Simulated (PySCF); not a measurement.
A molecule has these computed properties:

highest occupied level (PBE/def2-TZVPD, PySCF; gas phase, geometry ωB97X-D3(BJ)/def2-TZVP): -6.69 eV
orbital gap (r2SCAN/def2-TZVPD, PySCF; gas phase, geometry r2SCAN-D4/def2-TZVP): 3.12 eV
mean static polarisability (r2SCAN/def2-TZVPD, PySCF; gas phase, geometry r2SCAN-D4/def2-TZVP): 30.6 bohr³
mean static polarisability (PBE/def2-TZVPD, PySCF; gas phase, geometry ωB97X-D3(BJ)/def2-TZVP): 31.6 bohr³
mean static polarisability (PBE0/def2-TZVPD, PySCF; gas phase, geometry r2SCAN-D4/def2-TZVP): 30.3 bohr³
mean static polarisability (PBE0/def2-TZVPD, PySCF; gas phase, geometry ωB97X-D3(BJ)/def2-TZVP): 30.0 bohr³
orbital gap (PBE0/def2-TZVPD, PySCF; gas phase, geometry ωB97X-D3(BJ)/def2-TZVP): 5.16 eV
highest occupied level (r2SCAN/def2-TZVPD, PySCF; gas phase, geometry r2SCAN-D4/def2-TZVP): -7.10 eV
dipole moment (PBE/def2-TZVPD, PySCF; gas phase, geometry ωB97X-D3(BJ)/def2-TZVP): 0.90 D

Question: To which candidate do these values belong?
(A) BeCl2 (SMILES [Cl][Be][Cl])
(B) CClF (SMILES F[C]Cl)
(C) C2H7N (SMILES CNC)
(D) HAlClF (SMILES [F][AlH][Cl])

Answer: B, CClF (SMILES F[C]Cl). The others differ: C2H7N (SMILES CNC) has orbital gap 5.81 eV (r2SCAN/def2-TZVPD, PySCF; gas phase, geometry B3LYP-D3(BJ)/def2-TZVP) and highest occupied level -5.24 eV (r2SCAN/def2-TZVPD, PySCF; gas phase, geometry B3LYP-D3(BJ)/def2-TZVP); BeCl2 (SMILES [Cl][Be][Cl]) has orbital gap 7.89 eV (r2SCAN/def2-TZVPD, PySCF; gas phase, geometry B3LYP-D3(BJ)/def2-TZVP) and mean static polarisability 43.8 bohr³ (PBE/def2-TZVPD, PySCF; gas phase, geometry B3LYP-D3(BJ)/def2-TZVP); HAlClF (SMILES [F][AlH][Cl]) has dipole moment 1.26 D (PBE/def2-TZVPD, PySCF; gas phase, geometry PBE-D3(BJ)/def2-TZVP) and mean static polarisability 41.2 bohr³ (PBE/def2-TZVPD, PySCF; gas phase, geometry PBE-D3(BJ)/def2-TZVP).
